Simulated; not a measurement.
Starting geometry of a relaxation: CH3 (intended: SMILES [CH3]), every atom displaced at random, sigma 0.30 A.

```xyz
4

C      0.0574    -0.1496    -0.0039
H      1.4728     0.1050    -0.0146
H     -1.0227    -1.0279     0.2323
H     -0.5076     1.0725    -0.2137
```
Charge 0, spin multiplicity 2.

### Question
Where does a relaxation with PBE0-D3(BJ)/def2-TZVP, unrestricted take it?

### Answer
After 7 energy evaluations the energy has fallen by 84.4 kcal/mol and the intended bonds are there. Against the start: Newly counted as bonds: C1–H2 (1.44 → 1.08 Å), C1–H3 (1.41 → 1.08 Å), C1–H4 (1.36 → 1.08 Å). The end point (D3h): minimum.

Final geometry:
Bond lengths (Å): C1–H2 1.080, C1–H3 1.080, C1–H4 1.080; angles (°): H2–C1–H3 120.0, H2–C1–H4 120.0, H3–C1–H4 120.0.

At the end point <S²> = 0.75. Bonds are judged by distance (1.2 times the sum of covalent radii, 1.32 for bridging hydrogen, 1.5 where pieces are held stiffly; atoms across a flat four-ring of two O, N, S or halogen bridges, and doubly bridged s-block atoms, are not joined).
